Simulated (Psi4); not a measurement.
**MP2/aug-cc-pVTZ (density fitting, density fitting for correlation, sweep point 2) run of CH5Al (SMILES [CH3][AlH2])**

Aim: the vertical ionisation energy of CH5Al at MP2/aug-cc-pVTZ (density fitting, density fitting for correlation, sweep point 2), from 2 runs. 

The calculation is run with Psi4 1.11.

### 1 The system as given

The species is CH5Al (7 atoms), meant as a singlet with charge 0. SMILES: `[CH3][AlH2]`. Geometry: relaxed at PBE0-D4/def2-TZVP.

Bond lengths: C1–Al2 1.950 Å, C1–H3 1.093 Å, C1–H4 1.097 Å, C1–H5 1.093 Å, Al2–H6 1.590 Å, Al2–H7 1.590 Å. Angles: C1–Al2–H6 120.6°, C1–Al2–H7 120.6°, Al2–C1–H3 112.6°, Al2–C1–H4 109.5°, Al2–C1–H5 112.5°, H6–Al2–H7 118.8°, H3–C1–H4 106.7°, H3–C1–H5 108.6°, H4–C1–H5 106.6°.

### 2 The energy at MP2/aug-cc-pVTZ (density fitting, density fitting for correlation, sweep point 2)

The input, input.in:

```
memory 1.6 GB

molecule {
  0 1
  C     -0.448500    -0.695600    -0.355500
  Al     0.562900     0.778300     0.424700
  H     -1.063100    -1.219600     0.380800
  H     -1.134400    -0.306400    -1.118200
  H      0.193400    -1.425500    -0.855600
  H      0.016000     1.549300     1.703400
  H      1.934800     1.251600    -0.225400
  units angstrom
  symmetry c1
}

set globals {
  basis           aug-cc-pVTZ
  puream          true
  scf_type        df
  num_frozen_docc 6
}

energy_value, wavefunction = energy("mp2", return_wfn=True)
```

The run is started by

```sh
$ psi4 -n 1 input.in input.out
```

input.out:

```text
[...]
  Running in c1 symmetry.
[...]
  Nuclear repulsion =   50.618451726653156
[...]
  Multiplicity = 1
[...]
  Nalpha       = 12
  Nbeta        = 12
[...]
    Number of basis functions: 211
[...]
   @DF-RHF iter   1:  -282.60096939387887   -7.52294e-01   2.08134e-03 DIIS/ADIIS
[...]
   @DF-RHF iter  10:  -282.70695701174981   -1.58593e-11   2.68791e-09 DIIS
[...]
    Orbital Energies [Eh]
    ---------------------
    Doubly Occupied:
       1A    -58.460855     2A    -11.193205     3A     -4.877138
       4A     -3.192328     5A     -3.189724     6A     -3.189429
       7A     -0.921170     8A     -0.548404     9A     -0.544824
      10A     -0.539660    11A     -0.419551    12A     -0.409604
[...]
  @DF-RHF Final Energy:  -282.70695701174981
   => Energetics <=
    Nuclear Repulsion Energy =             50.6184517266531557
    One-Electron Energy =                -491.6790338554026221
    Two-Electron Energy =                 158.3536251169996092
    Total Energy =                       -282.7069570117498643
[...]
 Multipole Moments:
 ------------------------------------------------------------------------------------
     Multipole            Electronic (a.u.)      Nuclear  (a.u.)        Total (a.u.)
 ------------------------------------------------------------------------------------
 L = 1.  Multiply by 2.5417464519 to convert [e a0] to [Debye]
 Dipole X            :          1.2743746           -1.4049734           -0.1305988
 Dipole Y            :          1.7249074           -1.9307177           -0.2058103
 Dipole Z            :          1.0082023           -1.1061640           -0.0979617
 Magnitude           :                                                    0.2626984
[...]
```

Run time: 2.9 s. Hardware: 1 thread of AMD EPYC 9R45 (Zen 5), shared host; peak memory 0.46 GiB.

### 3 The doublet cation

The input, job.in:

```
memory 1.6 GB

molecule molecule1 {
  1 2
  C     -0.448500    -0.695600    -0.355500
  Al     0.562900     0.778300     0.424700
  H     -1.063100    -1.219600     0.380800
  H     -1.134400    -0.306400    -1.118200
  H      0.193400    -1.425500    -0.855600
  H      0.016000     1.549300     1.703400
  H      1.934800     1.251600    -0.225400
  units angstrom
  symmetry c1
}

set basis aug-cc-pVTZ
set reference uhf
set puream true
set scf_type df
set num_frozen_docc 6
set maxiter 150

E, wfn = energy('mp2', return_wfn=True)
print_variables()
```

The run is started by

```sh
$ psi4 -n 1 job.in job.out
```

job.out:

```text
[...]
  Running in c1 symmetry.
[...]
  Nuclear repulsion =   50.618451726653156
[...]
  Multiplicity = 2
[...]
  Nalpha       = 12
  Nbeta        = 11
[...]
    Number of basis functions: 211
[...]
   @DF-UHF iter   1:  -282.18763654298937   -3.38962e-01   2.12903e-03 DIIS/ADIIS
[...]
   @DF-UHF iter  13:  -282.32916562149529   -6.65068e-11   9.86024e-09 DIIS
[...]
   @S^2 Observed:                8.434514623E-01
[...]
    Orbital Energies [Eh]
    ---------------------
    Alpha Occupied:
       1A    -58.748510     2A    -11.383928     3A     -5.162782
       4A     -3.481007     5A     -3.475739     6A     -3.472133
       7A     -1.106396     8A     -0.895736     9A     -0.821893
      10A     -0.724199    11A     -0.720975    12A     -0.630757
    Alpha Virtual:
      13A     -0.166924    14A     -0.101821    15A     -0.092328
      16A     -0.086324    17A     -0.076425    18A     -0.062599
      19A     -0.053318    20A     -0.045324    21A     -0.044124
      22A     -0.037722    23A     -0.032199    24A     -0.023907
      25A     -0.018077    26A     -0.014530    27A     -0.002449
[...]
  @DF-UHF Final Energy:  -282.32916562149529
   => Energetics <=
    Nuclear Repulsion Energy =             50.6184517266531557
    One-Electron Energy =                -485.6512967914314913
    Two-Electron Energy =                 152.7036794432830220
    Total Energy =                       -282.3291656214952923
  UHF NO Occupations:
  HONO-2 :   10  A 1.9994342
  HONO-1 :   11  A 1.9527950
[...]
 Multipole Moments:
 ------------------------------------------------------------------------------------
     Multipole            Electronic (a.u.)      Nuclear  (a.u.)        Total (a.u.)
 ------------------------------------------------------------------------------------
 L = 1.  Multiply by 2.5417464519 to convert [e a0] to [Debye]
 Dipole X            :          2.1542396           -1.4049734            0.7492661
 Dipole Y            :          3.0363361           -1.9307177            1.1056183
 Dipole Z            :          1.6816263           -1.1061640            0.5754623
 Magnitude           :                                                    1.4542862
[...]
```

Run time: 4.2 s. Hardware: 1 thread of AMD EPYC 9R45 (Zen 5), shared host; peak memory 0.47 GiB.

### 4 Summary of results

Level: MP2/aug-cc-pVTZ (density fitting, density fitting for correlation, sweep point 2), 6 core orbitals frozen.

| quantity | value |
| --- | --- |
| singlet CH5Al: total energy | -282.98209 Eh |
| singlet CH5Al: HOMO energy (Hartree–Fock orbitals) | -11.15 eV |
| singlet CH5Al: LUMO energy (Hartree–Fock orbitals) | 0.59 eV |
| singlet CH5Al: HOMO–LUMO gap (Hartree–Fock orbitals) | 11.73 eV |
| singlet CH5Al: correlation energy (6 core orbitals frozen) | -275.1 mEh |
| doublet cation: total energy | -282.57594 Eh |
| doublet cation: HOMO energy (Hartree–Fock orbitals) (highest over α and β) | -16.42 eV |
| doublet cation: LUMO energy (Hartree–Fock orbitals) (lowest over α and β) | -9.22 eV |
| doublet cation: correlation energy (6 core orbitals frozen) | -246.8 mEh |
| doublet cation: ⟨S²⟩ of the reference determinant | 0.843 |
| vertical ionisation energy (to the doublet cation) | 11.052 eV |

In words: Removing an electron at fixed nuclei costs 11.05 eV (1066 kJ/mol).
